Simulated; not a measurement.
# B2PLYP/6-31G(d) (spherical functions) run of C5H10O (cyclopentanol)

What is the vertical singlet–triplet gap of C5H10O (cyclopentanol) at B2PLYP/6-31G* (spherical functions)? 

The calculation is run with an electronic-structure code.

56 further runs of the same task are left out: 56 set aside as unsound or not needed. Runs told in other sessions of the task aren't counted.

## Step 1: Starting point

The species is C5H10O (16 atoms), meant as a singlet with charge 0. SMILES: `OC1CCCC1`. Geometry: relaxed at PBE0-D4/def2-TZVP. This is one conformer, not always the lowest.

Bond lengths: O1–C2 1.419 Å, C2–C3 1.539 Å, C3–C4 1.544 Å, C4–C5 1.532 Å, C2–C6 1.526 Å, C5–C6 1.525 Å, O1–H7 0.961 Å, C2–H8 1.091 Å, C3–H9 1.092 Å, C3–H10 1.092 Å, C4–H11 1.092 Å, C4–H12 1.093 Å, C5–H13 1.097 Å, C5–H14 1.091 Å, C6–H15 1.096 Å, C6–H16 1.091 Å. Some angles: O1–C2–C3 112.4°, O1–C2–C6 111.9°, C3–C2–C6 104.0°, C2–C3–C4 106.5°, C3–C4–C5 105.4°, C4–C5–C6 103.2°, C2–C6–C5 103.3°, O1–C2–H8 104.4°, C3–C2–H8 112.1°, C6–C2–H8 112.3°.

## Step 2: A single-point energy at B2PLYP/6-31G(d) (spherical functions)

input.yaml reads:

```yaml
crystal:
  periodic: [false, false, false]
  atoms:
    - symbol: O
      position_ang: [0.395280, 2.037580, 0.510240]
    - symbol: C
      position_ang: [0.339420, 0.684520, 0.932600]
    - symbol: C
      position_ang: [1.267900, -0.226220, 0.110430]
    - symbol: C
      position_ang: [0.367510, -0.975980, -0.894860]
    - symbol: C
      position_ang: [-1.024560, -0.356480, -0.734960]
    - symbol: C
      position_ang: [-1.046780, 0.080720, 0.725460]
    - symbol: H
      position_ang: [0.157330, 2.074940, -0.420280]
    - symbol: H
      position_ang: [0.623740, 0.716690, 1.985710]
    - symbol: H
      position_ang: [2.030600, 0.385540, -0.375750]
    - symbol: H
      position_ang: [1.796190, -0.926660, 0.761020]
    - symbol: H
      position_ang: [0.737580, -0.915300, -1.920000]
    - symbol: H
      position_ang: [0.324400, -2.038130, -0.639810]
    - symbol: H
      position_ang: [-1.139870, 0.513970, -1.392260]
    - symbol: H
      position_ang: [-1.830240, -1.045770, -0.993960]
    - symbol: H
      position_ang: [-1.160320, -0.798390, 1.369600]
    - symbol: H
      position_ang: [-1.838180, 0.788950, 0.976830]
basis:
  gaussian: {orbitals: 6-31G_st_-spherical.json}
magnetization: {spin_polarized: false, initial_magnetization: 0}
hamiltonian: {xc: {name: B2PLYP}}
correlation: {frozen_orbitals: {C: 1, H: 0, O: 1}}
accuracy: high
output: {orbitals: {seedname: orbitals}}
```

The basis set 6-31G* is read from a file made from the Basis Set Exchange's data (not shown).

On the command line:

```sh
$ dft run input.yaml --threads 1 --pin off --max-ram 3480MiB --events-out events.jsonl --progress --plain --runs-dir runs
```

Log:

```text
Warning: RAYON_NUM_THREADS=1 ignored (pool sized by the plan → 1); use --threads N
Functional definition: B2PLYP
  name "B2PLYP"
  parameter a = 0.53
  parameter c = 0.27
  exchange = (1 - a)*b88_x + a*exact_x
  correlation = (1 - c)*lyp_c + c*(mp2_os + mp2_ss)
2701 factors; integrals over basis functions are off by at most 3.6e-9 eV
mean field evaluation 1: about -7374.0078 eV, gradient 4.6e1 eV
mean field evaluation 2: about -7373.9976 eV, gradient 4.6e1 eV
mean field evaluation 4: about -7378.7948 eV, gradient 3.1e0 eV
mean field evaluation 8: about -7378.8143 eV, gradient 4.6e-2 eV
mean field evaluation 16: about -7378.8143 eV, gradient 1.5e-5 eV
mean field -7378.81433411 eV, -271.1664252386 hartree, gradient 3.6e-8 eV, S^2 0.000000; 0 other end points of the search recorded, 0 dependent functions left out
6 core orbitals not correlated: weight in the atoms' cores, before any rotation towards them, 1.000 or more for the frozen orbitals, at most 0.000 for the correlated occupied ones
reference -7378.81435763 eV, -271.1664261029 hartree; 18, 18 occupied and 80, 80 virtual orbitals, 2701 factors
second order -27.23525658 eV of doubles, -0.00000000 eV of singles
Total energy: -7386.16787691 eV, -271.4366629519 hartree
```

Run time: 15 s. Hardware: 1 thread of Intel Xeon Platinum 8488C (Sapphire Rapids), shared host; peak memory 0.46 GiB.

## Step 3: The triplet

job.yaml reads:

```yaml
crystal:
  periodic: [false, false, false]
  atoms:
    - symbol: O
      position_ang: [0.395280, 2.037580, 0.510240]
    - symbol: C
      position_ang: [0.339420, 0.684520, 0.932600]
    - symbol: C
      position_ang: [1.267900, -0.226220, 0.110430]
    - symbol: C
      position_ang: [0.367510, -0.975980, -0.894860]
    - symbol: C
      position_ang: [-1.024560, -0.356480, -0.734960]
    - symbol: C
      position_ang: [-1.046780, 0.080720, 0.725460]
    - symbol: H
      position_ang: [0.157330, 2.074940, -0.420280]
    - symbol: H
      position_ang: [0.623740, 0.716690, 1.985710]
    - symbol: H
      position_ang: [2.030600, 0.385540, -0.375750]
    - symbol: H
      position_ang: [1.796190, -0.926660, 0.761020]
    - symbol: H
      position_ang: [0.737580, -0.915300, -1.920000]
    - symbol: H
      position_ang: [0.324400, -2.038130, -0.639810]
    - symbol: H
      position_ang: [-1.139870, 0.513970, -1.392260]
    - symbol: H
      position_ang: [-1.830240, -1.045770, -0.993960]
    - symbol: H
      position_ang: [-1.160320, -0.798390, 1.369600]
    - symbol: H
      position_ang: [-1.838180, 0.788950, 0.976830]
basis:
  gaussian:
    orbitals: 6-31G_st_-spherical.json
magnetization:
  spin_polarized: true
  initial_magnetization: 2
hamiltonian:
  xc: {name: B2PLYP}
correlation:
  frozen_orbitals: {C: 1, H: 0, O: 1}
accuracy: high
output: {orbitals: {seedname: orbitals}}
```

The basis set 6-31G* is read from a file made from the Basis Set Exchange's data (not shown).

On the command line:

```sh
$ dft run job.yaml --threads 1 --pin off --max-ram 3480MiB --events-out events.jsonl --progress --plain --runs-dir runs
```

Log, cut to the lines that bear on the results:

```text
Warning: RAYON_NUM_THREADS=1 ignored (pool sized by the plan → 1); use --threads N
[... 2 set-up lines as earlier in the session ...]
[...]
2701 factors; integrals over basis functions are off by at most 3.6e-9 eV
[...]
mean field -7371.31979877 eV, -270.8910061448 hartree, gradient 4.0e-8 eV, S^2 2.006703; 0 other end points of the search recorded, 0 dependent functions left out
6 core orbitals not correlated: weight in the atoms' cores, before any rotation towards them, 1.000 or more for the frozen orbitals, at most 0.000 for the correlated occupied ones
reference -7371.31982421 eV, -270.8910070796 hartree; 19, 17 occupied and 79, 81 virtual orbitals, 2701 factors
second order -26.61722522 eV of doubles, -0.00000000 eV of singles
Total energy: -7378.50647502 eV, -271.1551116256 hartree
```

It took 26 s on 1 thread of Intel Xeon Platinum 8488C (Sapphire Rapids), shared host; peak memory 0.64 GiB.

## Step 4: Outcome

At B2PLYP/6-31G* (spherical functions), 6 core orbitals frozen:

```
                                                         quantity          value
                                            singlet: total energy  -271.43666 Eh
                       singlet: HOMO energy (SCF part's orbitals)       -8.80 eV
                       singlet: LUMO energy (SCF part's orbitals)        3.33 eV
                     singlet: HOMO–LUMO gap (SCF part's orbitals)       12.13 eV
                                            triplet: total energy  -271.15511 Eh
triplet: HOMO energy (SCF part's orbitals) (highest over α and β)       -1.02 eV
                                                    triplet: ⟨S²⟩          2.007
                 vertical energy of the triplet above the singlet       7.661 eV
```

In words: At this shape the triplet lies 7.66 eV (177 kcal/mol) above the singlet.
